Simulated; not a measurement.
in.yaml

```yaml
crystal:
  periodic: [false, false, false]
  atoms:
    - {symbol: Al, position_ang: [0.000000, 0.000000, 1.273781]}
    - {symbol: F, position_ang: [0.000000, 0.000000, -1.879293]}
    - {symbol: H, position_ang: [0.000000, -3.591949, 0.662247]}
    - {symbol: H, position_ang: [0.000000, 3.591949, 0.662245]}
basis:
  gaussian: {orbitals: aug-cc-pVDZ}
total_charge: 1
magnetization: {spin_polarized: false, initial_magnetization: 3}
correlation: {active_space: {ras: {orbitals: [4, 3, 55], electrons: 11, max_holes: 2, max_particles: 2}, fixed_orbitals: true}}
scf: {lower_state_search: off}
```

```sh
$ dft run in.yaml --threads 1 --pin off --events-out ev --progress --plain --max-ram 2393MiB
```

(1) One thing in this input was set wrong on purpose, beside settings that are merely unusual. What is the gravest fault, and what does the program do?

Results:

(1) Coordinates in the wrong unit (values in bohr typed as Å, so distances are 1.89 times too long). How the run ends: converged.
```
these checks for a lower state are left out or cut short: stability, starts, cluster_reference, orbital_swaps, neighbouring_geometries, increment
648 factors; integrals over basis functions are off by at most 3.6e-4 eV
mean field evaluation 1: about -9290.4080 eV, gradient 7.5e1 eV
mean field evaluation 2: about -9290.4182 eV, gradient 7.5e1 eV
mean field evaluation 4: about -9290.4605 eV, gradient 7.5e1 eV
mean field evaluation 8: about -9306.8568 eV, gradient 1.5e1 eV
mean field evaluation 16: about -9307.4687 eV, gradient 5.6e-2 eV
mean field evaluation 32: about -9307.4687 eV, gradient 4.6e-6 eV
mean field -9307.46872993 eV, -342.0431669959 hartree, gradient 4.6e-6 eV, S^2 3.750000; 0 other end points of the search recorded, 0 dependent functions left out
reference -9307.46872993 eV, -342.0431669959 hartree; 13, 10 occupied and 55, 58 virtual orbitals, 648 factors
state -9312.87783948 eV, -342.2419481054 hartree
Total energy: -9312.87783948 eV, -342.2419481054 hartree
Checks for a lower state left out: stability, starts, cluster_reference, orbital_swaps, neighbouring_geometries, increment
```

Timing: the calculation behind this (4 atoms in its input) took 16 s of wall time on one thread of Arm Neoverse V2. The host was shared, and the program was a development build.
